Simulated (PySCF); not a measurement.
# doublet BCl− at 6 levels

Aim: a comparison of 6 runs (U-wB97M-V/def2-TZVPPD, U-wB97X/def2-TZVPPD, UB2PLYP/def2-TZVPPD, UB3LYP/def2-TZVPPD, UCAM-B3LYP/def2-TZVPPD, USCS-MP2/def2-TZVPPD) of doublet BCl−. The job is set up through a Python script.

The results are computed with PySCF 2.14.0.

2 further runs of the same task are left out: 2 set aside as unsound or not needed. Runs told in other sessions of the task aren't counted.

### Step 1. The molecule

The species is BCl− (2 atoms), meant as a doublet with charge -1. SMILES of the parent species: `[B]Cl`. The shape is that of a GFN2-xTB optimisation. That shape belongs to the parent species and isn't relaxed for this state.

Bond lengths: B1–Cl2 1.579 Å.

### Step 2. A single-point energy at U-wB97M-V/def2-TZVPPD (run 1)

input.py reads:

```python
from pyscf import gto, dft

mol = gto.Mole()
mol.atom = 'B 0.000000 0.000000 0.000000; Cl 0.000000 0.000000 1.578530'
mol.max_memory = 1860
mol.verbose = 4
mol.basis = 'def2-tzvppd'
mol.spin = 1
mol.charge = -1
mol.build()

mf = dft.UKS(mol, xc='wb97m-v')
mf.conv_tol = 1e-10
mf.nlcgrids.level = 1
mf.grids.level = 5
mf.kernel()
if not mf.converged:
    mf = mf.newton().run(mf.mo_coeff, mf.mo_occ)

e_final = mf.e_tot
print('E(%s) = %.9f' % ('WB97M-V', e_final))
```

Command:

```console
$ OMP_NUM_THREADS=1 python input.py
```

What it wrote:

```text
PySCF version 2.14.0

[... 59 lines left out ...]
[... the frontier-level lines of each cycle are left out ...]
[... 3 lines left out ...]
[... 58 lines left out ...]
converged SCF energy = -484.938895615337  <S^2> = 0.75349443  2S+1 = 2.0034914
E(WB97M-V) = -484.938895615
```

Wall time 39 s (1 thread of Arm Neoverse V2, shared host); peak memory 0.46 GiB.

### Step 3. The energy at U-wB97X/def2-TZVPPD (run 2)

job.py reads:

```python
from pyscf import gto, dft

molecule = gto.Mole()
molecule.atom = 'B 0.000000 0.000000 0.000000; Cl 0.000000 0.000000 1.578530'
molecule.max_memory = 1860
molecule.verbose = 3
molecule.basis = 'def2-tzvppd'
molecule.charge = -1
molecule.spin = 1
molecule.build()

myscf = dft.UKS(molecule, xc='wb97x')
myscf.grids.level = 5
myscf.conv_tol = 1e-10
myscf.kernel()
if not myscf.converged:
    myscf = myscf.newton().run(myscf.mo_coeff, myscf.mo_occ)

energy = myscf.e_tot
print('E = %.10f Eh' % energy)
```

Command:

```console
$ OMP_NUM_THREADS=1 python job.py
```

What it wrote:

```text
WARN: HOMO -0.0135309664632164 >= LUMO -0.0135309664632146

converged SCF energy = -484.96159901364  <S^2> = 0.76020257  2S+1 = 2.0101767
E = -484.9615990136 Eh
```

Wall time 16 s (1 thread of Arm Neoverse V2, shared host); peak memory 0.41 GiB.

### Step 4. A single-point energy at UB2PLYP/def2-TZVPPD (run 3)

calc.py reads:

```python
from pyscf import gto, dft, mp

mol = gto.M(
    atom='B 0.000000 0.000000 0.000000; Cl 0.000000 0.000000 1.578530',
    charge=-1,
    max_memory=1860,
    basis='def2-tzvppd',
    spin=1,
    verbose=4,
)

ks = dft.UKS(mol)
ks.xc = '0.53*HF + 0.47*B88, 0.73*LYP'
ks.grids.level = 5
ks.conv_tol = 1e-10
ks.kernel()
if not ks.converged:
    ks = ks.newton().run(ks.mo_coeff, ks.mo_occ)

pt = mp.MP2(ks, frozen=6).run()
energy = ks.e_tot + 0.27 * pt.e_corr
print('PT2 part  %.8f' % (0.27 * pt.e_corr))
print(f'total energy: {energy:.8f} hartree')
```

Command:

```console
$ OMP_NUM_THREADS=1 python calc.py
```

What it wrote:

```text
PySCF version 2.14.0

[... 51 lines left out ...]
[... the frontier-level lines of each cycle are left out ...]
[... 3 lines left out ...]
[... 54 lines left out ...]
converged SCF energy = -484.723117758259  <S^2> = 0.76230793  2S+1 = 2.0122703
[... 1 line left out ...]
******** <class 'pyscf.mp.ump2.UMP2'> ********
nocc = (np.int64(6), np.int64(5)), nmo = (82, 82)
frozen orbitals 6
E(UMP2) = -485.066825618995  E_corr = -0.343707860735314
E(SCS-UMP2) = -485.060609731003  E_corr = -0.337491972744086
E_corr(same-spin) = -0.0864893770826433
E_corr(oppo-spin) = -0.25721848365267
PT2 part  -0.09280112
total energy: -484.81591888 hartree
```

It took 12 s on 1 thread of Arm Neoverse V2, shared host; peak memory 0.41 GiB.

Runs 4 to 5 aren't shown in full; the table further down has their settings and results.

### Step 5. A single-point energy at USCS-MP2/def2-TZVPPD (run 6)

run.py reads:

```python
from pyscf import gto, scf, mp

system = gto.Mole()
system.atom = 'B 0.000000 0.000000 0.000000; Cl 0.000000 0.000000 1.578530'
system.spin = 1
system.basis = 'def2-tzvppd'
system.charge = -1
system.max_memory = 1860
system.verbose = 3
system.build()

mf = scf.UHF(system)
mf.conv_tol = 1e-10
mf.kernel()
if not mf.converged:
    mf = mf.newton().run(mf.mo_coeff, mf.mo_occ)

pt = mp.MP2(mf, frozen=6).run()
etot = mf.e_tot + 1.2 * pt.e_corr_os + pt.e_corr_ss / 3
print('E(%s) = %.9f' % ('SCS-MP2', etot))
```

Command:

```console
$ OMP_NUM_THREADS=1 python run.py
```

What it wrote:

```text
converged SCF energy = -484.095055882071  <S^2> = 0.77755178  2S+1 = 2.0273646
E(UMP2) = -484.371794661493  E_corr = -0.276738779421461
E(SCS-UMP2) = -484.367578153199  E_corr = -0.27252227112805
E(SCS-MP2) = -484.367578153
```

Wall time 2.4 s (1 thread of Arm Neoverse V2, shared host); peak memory 0.19 GiB.

### Step 6. Overview of the runs

| run | level | nlc grid | frozen core orbitals | energy (Eh) | HOMO energy (eV) | LUMO energy (eV) | ⟨S²⟩ | wall time |
| --- | --- | --- | --- | --- | --- | --- | --- | --- |
| 1 | U-wB97M-V/def2-TZVPPD | 1 | – | -484.938896 | 0.77 | 3.99 | 0.753 | 39 s |
| 2 | U-wB97X/def2-TZVPPD | – | – | -484.961599 | 0.38 | 4.86 | 0.760 | 16 s |
| 3 | UB2PLYP/def2-TZVPPD | – | 6 | -484.815919 | 1.67 | 4.03 | 0.762 | 12 s |
| 4 | UB3LYP/def2-TZVPPD | – | – | -484.993487 | 2.68 | 3.52 | 0.757 | 11 s |
| 5 | UCAM-B3LYP/def2-TZVPPD | – | – | -484.969950 | 1.32 | 4.06 | 0.758 | 16 s |
| 6 | USCS-MP2/def2-TZVPPD | – | 6 | -484.367578 | 0.04 | 4.62 | 0.778 | 2.4 s |

### Step 7. Outcome

| quantity | value |
| --- | --- |
| run 6: total energy | -484.36758 Eh |
| run 6: HOMO energy (Hartree–Fock orbitals) (highest over α and β) | 0.04 eV |
| run 6: LUMO energy (Hartree–Fock orbitals) (lowest over α and β) | 4.62 eV |
| run 6: correlation energy (6 core orbitals frozen) | -272.5 mEh |
| run 6: ⟨S²⟩ of the reference determinant | 0.778 |

In words: Totals of different functionals can't be ranked against each other. In all runs the HOMO lies above zero, from self-interaction, a short basis or an electron that isn't bound. All runs together took 96 s, the longest 39 s.
